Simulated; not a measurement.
One 108-atom cell of fcc Cu (2×2×2 k mesh; plane-wave cutoff 420 eV for PBE and 500 eV for r²SCAN, which adds to the latter's times) on different hardware, wall time of one geometry. The machine ran nothing else. Each time is one whole self-consistent calculation from the program's own starting density, with atoms slightly displaced so that no symmetry helps. Runs that were refused, crashed or met a hardware fault are not listed.

```json
[
 {"level": "PBE", "1 x GB200 with 34 host threads": "3.7 s", "1 x GB300 with 34 host threads": "6.4 s", "4 x GB200 with 72 host threads": "5.0 s", "72 threads on Grace (Neoverse V2), one socket": "44 s", "94 threads on AMD EPYC 9R45": "23 s"},
 {"level": "r²SCAN", "1 x GB200 with 34 host threads": "5.5 s", "1 x GB300 with 34 host threads": "12 s", "4 x GB200 with 72 host threads": "5.6 s", "72 threads on Grace (Neoverse V2), one socket": "74 s", "94 threads on AMD EPYC 9R45": "42 s"}
]
```
